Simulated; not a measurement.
This script makes vertical energies of changing the electron count of C₂H₅NOS, SMILES OC1NCS1 with the DFT code, driven from Python.

The script reads `c2h5nos.xyz`:
```text
10

O    -1.59580    0.51430    0.33620
C    -0.74580   -0.13790   -0.52970
N     0.14150   -0.98970    0.20020
C     1.14550    0.10690    0.61840
S     0.69300    0.85120   -0.99290
H    -1.86780    1.36840   -0.18970
H    -1.23890   -0.62730   -1.34780
H     0.69050   -1.60380   -0.43160
H     0.74780    0.67510    1.54550
H     2.11310   -0.20820    0.79430
```

The script, `ip_c2h5nos.py`:
```python
'''Removing and adding an electron on C2H5NOS at fixed geometry.'''

from dataclasses import dataclass

import dft as az


@dataclass(frozen=True)
class Settings:
    basis_set: str = 'def2-SVPD'
    method: str = 'mp2'


opts = Settings()


def energy(molecule, charge=0, unpaired=0):
    calc = molecule.calculation().basis(gaussian=opts.basis_set).correlation(opts.method)
    if charge:
        calc = calc.charge(charge)
    if unpaired:
        calc = calc.spin('collinear', total=unpaired)
    return calc.run(threads=1, pin='off').report['free_energy_ev']

system = az.Crystal.molecule_from_extxyz('c2h5nos.xyz')

# total-energy differences at one geometry
parent = energy(system, 0, 0)
cation = energy(system, 1, 1)
print(f'E(N)   = {parent:.5f} eV')
print(f'E(N-1) = {cation:.5f} eV  (1 unpaired)')
print(f'vertical ionisation energy {cation - parent:.3f} eV')
anion = energy(system, -1, 1)
print(f'E(N+1) = {anion:.5f} eV  (1 unpaired)')
print(f'vertical electron affinity {parent - anion:.3f} eV' + ('' if anion < parent else ' (unbound in this basis)'))
print(f'fundamental gap IP - EA = {cation + anion - 2 * parent:.3f} eV')
```

What does it cost to change the electron count at this fixed geometry?

At this unrelaxed geometry removing an electron costs 8.45 eV and an added one is unbound in this basis (by 1.34 eV).

The run itself:

Running `python ip_c2h5nos.py` prints:
```text
E(N)   = -16488.36792 eV
E(N-1) = -16479.91957 eV  (1 unpaired)
vertical ionisation energy 8.448 eV
E(N+1) = -16487.02644 eV  (1 unpaired)
vertical electron affinity -1.341 eV (unbound in this basis)
fundamental gap IP - EA = 9.790 eV
```

Total energies depend on the basis set; only differences at equal settings carry meaning. The geometry is a force-field or estimated start, not a minimum of this method, and the basis set is short of its limit. All parts are taken at fixed geometry, without zero-point energy. At an unrelaxed start these energies can be a whole eV from those at the minimum, and a small affinity can change sign. A negative electron affinity means that the anion is unbound here; its size hangs on the basis and tends to about zero as the basis grows, and so does its part in any gap built on it. The whole script took 53 s on 1 thread of Arm Neoverse V2, on a shared host, peak memory 0.54 GiB.
